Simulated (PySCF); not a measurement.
## Bonding in chloroketene

Species: chloroketene, C2HClO.
SMILES with atom numbers: `[O:1]=[C:2]=[CH:3][Cl:4]` (hydrogens: H5 on C3)

Bond orders from the PBE0/pcSseg-1 density (PySCF). Isolated species at its GFN2-xTB geometry, gas phase.

(1) How far do the computed orders between heavy atoms stray from the drawn ones?

(2) Give the Mayer order of every bond between heavy atoms, beside its length.

(3) And the bonds to hydrogen?

(4) Sum the orders of all bonds at each heavy atom with more than one neighbour and set the sums beside the valence in the SMILES.

Answers

(1) The largest departure is 0.331, at C2–C3 (drawn double, 1.669). Drawn double or triple, more than 0.30 short of the drawn order: C2–C3 (1.669).

(2) 
```
  bond  drawn as  length (Å)  Mayer order
 O1–C2    double       1.160        2.167
 C2–C3    double       1.296        1.669
C3–Cl4    single       1.746        1.012
```

(3) C–H: 0.92 (1 bond).

(4) C2 3.836 (drawn 4), C3 3.598 (drawn 4). Orders between atoms that aren't bonded are not in these sums.

For a closed shell the Mayer order of atoms A and B is Σ (PS)μν (PS)νμ over the basis functions μ on A and ν on B, with P the density and S the overlap matrix.

The PBE0/pcSseg-1 NMR shielding run behind this (5 atoms in its input) took 3.1 s of wall time on one thread (processor not recorded).
